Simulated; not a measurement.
A made-up structure of CH$_{3}$NS$_{2}$, closed shell:

N1  (1.234, -1.383, 0.353)
C2  (0.334, -0.314, 0.166)
S3  (0.256, 1.076, 1.545)
S4  (-0.847, -0.140, -1.397)
H5  (1.212, -2.131, -0.505)
H6  (-0.736, 1.882, 1.043)
H7  (-1.454, 1.011, -1.207)
(Å)

It is relaxed with PBE-D4/def2-SVP and then PBE0-D4/def2-TZVP. Atoms count as bonded within 1.22 times the sum of their covalent radii (H–H: 0.88 Å). The end point is not checked to be a true minimum.

Problem. Does its bonding change? (A judgement: the text doesn't fix the answer.)

Solution. By the calculation: No: no bond forms or breaks.

Where it ends: The first stage lowers the energy by 1.34 eV in 13 steps. It ends as CH₃NS₂ ([NH][C]([SH])[SH]):
```csv
atom,x (Å),y (Å),z (Å)
N1,1.1226,-1.2199,0.3024
C2,0.2955,-0.2827,0.1504
S3,0.3577,1.0536,1.2997
S4,-0.9303,-0.2507,-1.1380
H5,1.0817,-1.9022,-0.4512
H6,-0.8785,1.5196,1.0705
H7,-1.0488,1.0822,-1.2338
```

Labels in which every atom is bracketed show which atoms are joined, not bond orders.

For scale, one of the runs: PBE0-D4/def2-TZVP relaxation, 154 basis functions, launched by `dft run in.yaml --threads 2 --pin off --events-out ev --progress --plain --max-ram 4352MiB`. The run took about 23 s on 2 CPU threads of an Intel Xeon Platinum 8488C (shared host).
